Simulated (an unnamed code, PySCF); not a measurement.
# Zinc-blende AlN (metastable phase): properties by level of theory

```
level (code)           lattice parameter a (Å)  bulk modulus B0 (GPa)  cohesive energy (eV/atom)
---------------------  -----------------------  ---------------------  -------------------------
BLYP (unnamed code)                            4.425                    185                       5.35
PBEsol (unnamed code)                          4.378                    200                       6.07
PBE-D4 (unnamed code)                          4.369                    201                       6.01
r²SCAN+rVV10 (unnamed code)                    4.365                    212                       5.92
CCSD (PySCF)                             4.372                    212                       5.77
CCSD(T) (PySCF)                          4.383                    207                       5.92
```

The unnamed code's density-functional and Hartree–Fock values are scalar-relativistic unless marked +SOC, with PAW data made under PBE.

Free atoms are spin-polarised, in the lowest state found; at levels without +SOC their spin–orbit coupling is left out.

The unnamed code is a quantum-chemistry and plane-wave program.
